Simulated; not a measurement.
CH$_{4}$, charge -1, doublet, at the geometry of the source list (a state made from the parent by changing its charge; the spin is typed, not shown lowest) (a gas-phase anion, which may not be bound at this level); MP2/cc-pVDZ.

The input:
Input:
```yaml
crystal:
  periodic: [false, false, false]
  atoms:
    - {symbol: C, position_ang: [-0.00000000, -0.00000000, 0.00000000]}
    - {symbol: H, position_ang: [-0.70640000, -0.28200000, -0.76870000]}
    - {symbol: H, position_ang: [0.11510000, 1.07520000, 0.00700000]}
    - {symbol: H, position_ang: [-0.36470000, -0.32970000, 0.96310000]}
    - {symbol: H, position_ang: [0.95600000, -0.46350000, -0.20140000]}
basis:
  gaussian:
    orbitals: cc-pVDZ
total_charge: -1
magnetization: {spin_polarized: true, initial_magnetization: 1}
correlation: {method: mp2}
```

It wrote (shortened):

```
Functional definition: HF
301 factors; integrals over basis functions are off by at most 1.2e-3 eV
mean field evaluation 1: about -1087.8963 eV, gradient 9.9e0 eV
mean field evaluation 2: about -1087.8999 eV, gradient 9.9e0 eV
mean field evaluation 4: about -1088.7121 eV, gradient 1.3e0 eV
mean field evaluation 8: about -1088.7263 eV, gradient 3.7e-3 eV
a density is far from that of the atoms, so the factors are made again for it
324 factors; integrals over basis functions are off by at most 1.1e-3 eV
mean field evaluation 16: about -1087.9000 eV, gradient 9.9e0 eV
mean field -1088.72635494 eV, -40.0099555787 hartree, gradient 2.5e-6 eV, S^2 0.752852; 1 other end points of the search recorded, 0 dependent functions left out
1 core orbitals not correlated
reference -1088.72635494 eV, -40.0099555787 hartree; 5, 4 occupied and 28, 29 virtual orbitals, 324 factors
second order -4.85062563 eV of doubles, -0.00000000 eV of singles
Total energy: -1093.57698057 eV, -40.1882127827 hartree
```
